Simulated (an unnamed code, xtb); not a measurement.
Molecule: CH2N (charge 0, doublet). It need not be the lowest isomer of its formula. 
Structure (B3LYP-D3(BJ)/def2-TZVP (unnamed code) minimum search):
SMILES: [CH2][N]
```xyz
4

C     -0.0120     0.0143    -0.5005
N      0.0177    -0.0210     0.7362
H      0.8654     0.3150    -1.0886
H     -0.9171    -0.2537    -1.0620
```
Charge 0, spin multiplicity 2.

Harmonic wavenumbers from GFN2-xTB (xtb, at its own minimum), cm⁻¹: 851, 938, 1295, 1853, 2779, 2845.

Q: Give the harmonic wavenumbers at B3LYP-D3(BJ)/def2-TZVP (unnamed code, finite differences of forces, unscaled).

A: 935, 995, 1379, 1725, 2963, 3017 cm⁻¹. Zero-point energy 15.7 kcal/mol.

Q: From these and the geometry, give the ideal-gas thermochemistry at 298.15 K and 1 atm (rigid rotor, harmonic oscillator).

A: Point group C2v, rotational symmetry number 2. Rotational constants 286.4, 39.52, 34.73 GHz. S(trans) 35.93, S(rot) 15.98, S(vib) 0.24, S(elec, spin only) 1.38, S 53.5 cal/(mol K). H(298) - H(0) 2.43 kcal/mol; G - E(el) 2.2 kcal/mol.
